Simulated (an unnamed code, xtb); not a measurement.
**Group exchange: NH3 + C4H8O → H3NO + C4H8**

Species: NH3 (ammonia) `N`, singlet; C4H8O (3-buten-1-ol) `C=CCCO`, singlet; H3NO (hydroxylamine) `NO`, singlet; C4H8 (1-butene) `C=CCC`, singlet. The partners trade H for OH: N–H and C–OH bonds give way to N–OH and C–H.

Shapes, held fixed at every level: PBE0-D4/def2-TZVP. Flexible molecules stand in one conformer, not always the lowest. Programs: unnamed code, xtb 6.7.1. Electronic energies: no zero-point or thermal term.

```json
{"level": "GFN0-xTB", "kind": "semi-empirical", "ΔE (kJ/mol)": "+22.4", "less CCSD(T)/CBS estimate": "-130.9"}
{"level": "PBE-D4/def2-TZVPP", "kind": "GGA", "ΔE (kJ/mol)": "+139.5", "less CCSD(T)/CBS estimate": "-13.8"}
{"level": "r2SCAN-D4/def2-TZVPP", "kind": "meta-GGA", "ΔE (kJ/mol)": "+148.2", "less CCSD(T)/CBS estimate": "-5.1"}
{"level": "wB97X-V/def2-TZVPP", "kind": "range-separated hybrid", "ΔE (kJ/mol)": "+144.4", "less CCSD(T)/CBS estimate": "-8.9"}
{"level": "B2PLYP/def2-TZVPP", "kind": "double hybrid", "ΔE (kJ/mol)": "+146.0", "less CCSD(T)/CBS estimate": "-7.3"}
{"level": "MP2/def2-TZVPP", "kind": "perturbation theory", "ΔE (kJ/mol)": "+158.9", "less CCSD(T)/CBS estimate": "+5.6"}
{"level": "CCSD/def2-TZVPP", "kind": "coupled cluster or CI", "ΔE (kJ/mol)": "+150.4", "less CCSD(T)/CBS estimate": "-2.9"}
{"level": "CCSD(T)/CBS estimate", "kind": "coupled cluster or CI", "ΔE (kJ/mol)": "+153.3", "less CCSD(T)/CBS estimate": "0.0"}
```

The highest level, CCSD(T)/CBS estimate, gives ΔE = +153.3 kJ/mol; the levels span +22.4 to +158.9. GFN0-xTB strays far from the other rows. The column of differences is taken from that level and isn't an error. No measured value is set beside it here. The CBS estimate extrapolates MP2 from def2-TZVPP and def2-QZVPP and adds CCSD(T) − MP2 in the triple-zeta set, cores frozen.

Cost: CCSD(T)/def2-TZVPP single point in the unnamed code (4 runs, 4 to 13 atoms), 1.6 s to 3.7 min each on 2 to 4 threads. Some hosts were shared with other jobs. The unnamed code was a development build.
